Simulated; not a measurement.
The gradient vanishes at this geometry of [C2H]+ (point group Cs).

```xyz
3

C      1.2274    -0.0130     0.0177
C     -0.1094     0.2209     0.0164
H     -1.1179    -0.2078    -0.0340
```
Charge +1, spin multiplicity 1.

Task: A frequency calculation with B3LYP (VWN5)/6-31G, restricted follows. What does it show?

Result: Minimum. Vibrational wavenumbers (cm⁻¹): 635, 1368, 3176.
